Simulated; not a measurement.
The same path of CH4NSi (7 atoms, charge -1, multiplicity 1) was run twice with different band settings. Lost on the way: Si3–H7. Made: N2–H7.

These are results of RKS PBE0-D4/def2-SVP, not measurements.

Relaxed end points:

```xyz
7
Properties=species:S:1:pos:R:3
C -0.958 -1.795 0.160
N 0.117 -1.123 -0.162
Si 0.510 0.543 -0.130
H -1.788 -1.060 0.547
H 0.918 1.052 -1.496
H -0.532 1.566 0.362
H 1.733 0.817 0.719
```

```xyz
7
Properties=species:S:1:pos:R:3
C -0.499 -1.512 0.463
N 0.412 -0.593 0.270
Si 0.429 1.306 0.119
H -1.481 -0.957 0.406
H 0.852 1.318 -1.377
H -1.081 1.399 -0.195
H 1.368 -0.961 0.313
```

Common settings: spring 5.0 eV/Å²; optimiser quadratic models (default); start path through a guess of the saddle point; force threshold 0.03 eV/Å; iteration limit 60; end points relaxed.

| run | movable images | climbing image |
| --- | --- | --- |
| 1 | 7 | yes |
| 2 | 2 | no |

(1) What does each run give, and how far can it be trusted?

Answers

(1) Run 1: converged after 39 iterations, highest image 1.967 eV above the first end. The profile has 2 maxima (images 1, 4) with wells between them (image 2): this band takes more than one step, which may be the mechanism or a detour left from its start path. A vibrational analysis at the climbing image gives one clearly imaginary mode, 1028i cm⁻¹: a first-order saddle point.
Run 2: converged after 19 iterations, highest image 0.848 eV above the first end. No image climbed, so the highest image needn't sit at the top of the path. A band with more images between the same ends climbed to 1.97 eV, so this one has probably stepped over the top. So few images can step over the top or miss a turn of the path.
The orbitals stay closed-shell, which can raise the energy where a bond breaks towards radicals; this wasn't checked here. Limits of this set-up: an anion without diffuse functions, the dipole of an ion depends on the origin.

Wall-clock times: PBE0-D4/def2-SVP relaxation (2 runs, 7 atoms), 20 s each; PBE0-D4/def2-SVP vibrational analysis, 50 s; PBE0-D4/def2-SVP path search (2 runs, 7 atoms), 66 s to 7 min each. They ran on one thread of Arm Neoverse V1. Launch command: `dft run input.yaml --threads 1 --pin off --max-ram 2048MiB --backend cpu --events-out ev --progress --plain --runs-dir out`. This isn't a like-for-like benchmark. The hosts were shared with other jobs. The program was a development build.
